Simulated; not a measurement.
The gradient vanishes at this geometry of hydrogen cyanide.

```xyz
3

C     -0.0791     0.2325    -0.3140
N      1.0787    -0.0970     0.1246
H     -0.9996    -0.1355     0.1894
```
Charge 0, spin multiplicity 3.

Question: Minimum or saddle, according to r2SCAN/def2-TZVP, unrestricted?

Answer: Minimum. Vibrational wavenumbers (cm⁻¹): 1012, 1637, 2833. At this level the state lies 429.6 kJ/mol above the end found at multiplicity 1. At this point <S²> = 2.01.
